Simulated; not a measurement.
in.yaml

```yaml
crystal:
  periodic: [false, false, false]
  atoms:
    - {symbol: Al, position_ang: [0.000000, 0.000000, 0.000000]}
    - {symbol: P, position_ang: [0.000000, 0.000000, 2.459800]}
basis:
  gaussian: {orbitals: cc-pVDZ}
total_charge: 1
magnetization: {spin_polarized: true, initial_magnetization: 1}
hamiltonian: {xc: hf}
output: {orbitals: {seedname: orbitals}}
```

```sh
$ dft run in.yaml --threads 1 --pin off --events-out ev --progress --plain --max-ram 2393MiB
```

The program prints:

```
374 factors; integrals over basis functions are off by at most 8.3e-4 eV
mean field evaluation 1: about -15842.0529 eV, gradient 1.5e1 eV
mean field evaluation 2: about -15842.1290 eV, gradient 1.5e1 eV
mean field evaluation 4: about -15844.8138 eV, gradient 1.5e0 eV
mean field evaluation 8: about -15844.9004 eV, gradient 4.0e-1 eV
mean field evaluation 16: about -15845.0525 eV, gradient 1.3e-1 eV
mean field evaluation 32: about -15846.9206 eV, gradient 3.4e-5 eV
mean field evaluation 64: about -15837.0035 eV, gradient 1.5e1 eV
mean field evaluation 96: about -15846.0161 eV, gradient 4.0e0 eV
mean field evaluation 128: about -15845.2106 eV, gradient 3.6e-1 eV
mean field evaluation 160: about -15841.4360 eV, gradient 8.0e0 eV
mean field evaluation 192: about -15843.2750 eV, gradient 4.4e0 eV
mean field evaluation 224: about -15843.5629 eV, gradient 1.1e1 eV
mean field evaluation 256: about -15845.0872 eV, gradient 1.9e0 eV
mean field evaluation 288: about -15838.7982 eV, gradient 1.6e1 eV
mean field evaluation 320: about -15844.6939 eV, gradient 9.5e-1 eV
mean field -15846.92058378 eV, -582.3635900253 hartree, gradient 2.0e-5 eV, S^2 1.836461; 7 other end points of the search recorded, 0 dependent functions left out
reference -15846.92058378 eV, -582.3635900253 hartree; 14, 13 occupied and 22, 23 virtual orbitals, 374 factors
Total energy: -15846.92058378 eV, -582.3635900253 hartree
```

Ran on 1 thread of Arm Neoverse V2, shared host: 1.1 s wall, 0.08 GiB peak host memory.
